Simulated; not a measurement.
**Reading a saddle point**

A first-order saddle point of C2H5FOS, closed shell, PBE0-D4/def2-TZVP, with one imaginary mode of 1383i cm⁻¹:

| atom | x (Å) | y (Å) | z (Å) |
| --- | --- | --- | --- |
| H1 | 0.4315 | 0.5773 | 1.2466 |
| C2 | 0.7402 | -0.5502 | 0.5430 |
| C3 | -0.1882 | -0.2829 | -0.4796 |
| S4 | -1.1577 | -1.5415 | -1.1569 |
| O5 | -0.4092 | 0.9224 | -0.8784 |
| H6 | -0.0953 | 1.5257 | -0.0711 |
| F7 | 0.2290 | 1.7633 | 1.2655 |
| H8 | 0.7445 | -1.5523 | 0.9541 |
| H9 | 1.7326 | -0.1414 | 0.3487 |
| H10 | -2.0275 | -0.7202 | -1.7716 |

Program: an electronic-structure code. Basis: def2-TZVPP and def2-QZVPP. Cores are frozen in the correlated methods. Extrapolation: Hartree–Fock as exp(−7.88 √X), correlation as X^−2.97.

**Question.** Which contacts change along the imaginary mode, and what lies on either side? (Judge from chemistry; the calculation decides.)

**Answer.** Computed: The step is C₂H₄OS ([CH3][C]([O])[SH]) + HF → C₂H₄OS (C=C(O)S) + HF, with the molecules in contact on both sides. Shortening one way: H1–F7, O5–H6; lengthening the same way: H1–C2, H6–F7.
```tsv
pair	one side (Å)	saddle (Å)	other side (Å)
H1–F7	2.59	1.20	0.94
O5–H6	1.65	1.06	0.97
H1–C2	1.09	1.36	2.03
H6–F7	0.95	1.40	2.22
```

**Question.** Which side is lower, and how far does the saddle lie above each? (To be estimated.)

**Answer.** The calculation gives: The side with H1–C2, H6–F7 short is lower by 98.3 kJ/mol; the saddle lies 176.2 kJ/mol above it and 77.9 kJ/mol above the other (CCSD(T) at an estimated basis limit (MP2 extrapolated from triple and quadruple zeta, plus CCSD(T) − MP2 in triple zeta); electronic energies).

The T1 diagnostic stays at or below 0.017.

Labels in which every atom is bracketed show which atoms are joined, not bond orders.

For scale, one of the runs: CCSD(T)/def2-TZVPP, 236 basis functions, launched by `dft run in.yaml --threads 4 --pin off --events-out ev --progress --plain --max-ram 9574MiB`. Hardware: 4 CPU threads of a Oxide Virtual Turin-like, shared host. Wall time 85 s; peak host memory 4.6 GiB.
